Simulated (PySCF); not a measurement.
**methyl propiolate: full NMR table**

| Item | Value |
| --- | --- |
| Formula | C4H4O2 |
| SMILES | C#CC(=O)OC |
| Point group of the computed structure | Cs |
| Degrees of unsaturation | 3 |
| Carbon signals | 4 |
| Proton signals | 2 |

Atoms are numbered as in `[CH:1]#[C:2][C:3](=[O:4])[O:5][CH3:6]`. Each H is labelled by its parent atom.

One conformer, fast rotation and ring inversion assumed for equivalent nuclei, no solvent, non-relativistic. Shielding tensors at B3LYP/pcSseg-2 (GIAO); geometry: PBE0-D3(BJ)/def2-SVP; couplings computed with B3LYP/pcJ-1 (without the spin–dipole term); PySCF.

Scale: 1H and 13C against TMS; 17O vs H2O (reference shieldings calculated alike).

| carbon | δC, type | δH (multiplicity, J in Hz) | HMBC from (abs. J ≥ 3 Hz) | span of the C tensor (ppm) |
| --- | --- | --- | --- | --- |
| C1 | 78.3, CH | 2.38 (s) | – | 209 |
| C2 | 79.6, C | – | H(C1) | 298 |
| C3 | 161.3, C | – | H(C6), H(C1) | 156 |
| C6 | 54.5, CH3 | 3.64 (s) | – | 77 |

Other nuclei:
```
atoms  nucleus            environment  δ (ppm)  σ (ppm)
   O4      17O  ester carbonyl oxygen    448.0   -122.1
   O5      17O    ester alkoxy oxygen    199.3    126.6
```

Selected couplings (Hz, signed; the shortest-range and largest first, 30 at most; isotopes 13C, 1H): 1J(C1,H(C1)) 279.1, 1J(C1,C2) 203.3, 1J(C6,H(C6)) 153.0, 1J(C2,C3) 136.2, 2J(C1,C3) 20.2, 2J(C3,C6) -2.0, 3J(C2,C6) 2.8.

Carbon types of the structure: 2 × C, 1 × CH, 1 × CH3, which accounts for all hydrogens. δC 161.3: ester carbonyl carbon; lone-pair donation from the attached heteroatom keeps it upfield of a ketone carbonyl. δC 79.6: alkyne carbon; sp carbons lie upfield of alkene carbons because the cylindrical π system leaves one tensor component strongly shielded. δC 78.3: terminal alkyne carbon; the triple bond shields along its axis, which puts it between sp3 and sp2 carbons. δC 54.5: methyl carbon bonded to O; deshielded by the electronegative neighbour. δH 3.64: hydrogen on a methyl carbon bonded to O; its carbon carries O, hence the downfield position.

Shifts are as computed. Against solution values, carbons near 30 ppm lie about +3 ppm off and those near 130 ppm about +8 ppm. Of 1211 compounds with measured shifts, 218 miss one by over three times the rms of a fit or turn the order of signals round; such compounds aren't used in these exercises. Unscaled 17O shifts of doubly bonded oxygen tend to come out too high, by tens of ppm or more. Experimental scales use liquid or dissolved standards, which lie at an offset from isolated H2O (liquid H2O: subtract about 36 ppm).

Wall times with 10 atoms in the input: B3LYP/pcJ-1 indirect spin-spin coupling, 18 s; B3LYP/pcSseg-2 NMR shielding, 32 s. They ran on one thread (processor not recorded). This isn't a like-for-like benchmark.
